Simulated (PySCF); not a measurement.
Molecule: SMILES C1SC=CCC1, C5H8S.

Cartesian coordinates in Å; atom numbers follow the order of the lines, from 1:
```xyz
14

C     1.2906   -0.6100   -0.4045
C     1.6944    0.5644    0.0598
S     0.6717    1.8465    0.6672
C    -0.9630    1.1861    0.2020
C    -1.0453   -0.3043    0.4765
C    -0.1285   -1.0869   -0.4603
H     2.0350   -1.2999   -0.7772
H     2.7363    0.8381    0.1014
H    -1.1200    1.4036   -0.8549
H    -1.6842    1.7463    0.7955
H    -2.0776   -0.6359    0.3422
H    -0.7595   -0.4953    1.5133
H    -0.4968   -1.0065   -1.4896
H    -0.1537   -2.1466   -0.1938
```

Frames of a GFN2-xTB Langevin trajectory at 400 K; GIAO PBE0/pcSseg-1 shieldings in PySCF, gas phase, non-relativistic; equivalent atoms averaged within each frame.

δ = σ(ref) − σ, references computed at the same level: ¹³C (σ = 186.93 ppm) and ¹H (σ = 31.72 ppm) vs TMS; ³³S (σ = 503.73 ppm) vs CS2. The references are static minima.

How do the shifts (ppm) fluctuate along the trajectory?

Answers


```
         time (fs)     C2     C1    C4    C6    C5  S3    H7    H8  H9/H10  H13/H14
optimised geometry  130.2  124.9  32.8  28.3  25.0  17  5.87  6.09    2.83     2.24
               250  131.2  123.1  38.8  26.7  20.6  37  5.97  5.93    3.99     2.33
               425  137.2  132.0  34.6  25.7  28.8  70  7.35  6.14    3.01     2.00
               625  127.2  125.7  39.0  31.7  26.7  34  6.25  6.26    3.01     2.13
               800  136.3  137.2  30.8  28.4  17.0   5  6.97  6.18    3.28     2.75
              1000  135.9  140.6  34.3  32.5  30.6  19  7.34  6.41    3.29     1.98
    mean of frames  133.6  131.7  35.5  29.0  24.7  33  6.78  6.18    3.31     2.24
standard deviation    4.3    7.4   3.4   3.0   5.7  24  0.63  0.18    0.40     0.32
```

5 frames give an uncertainty of the mean of about the standard deviation over 2.2 at best, since frames this close in time may not be independent; classical motion lacks zero-point vibration, and the reference would need the same averaging.

Time and hardware: 6 timed runs behind this (PBE0/pcSseg-1 NMR shielding; inputs of 14 atoms) took 12 to 16 s of wall time each (median 14 s), on one thread of Intel Xeon Platinum 8375C (where recorded). Some hosts were shared, so the times are rough.
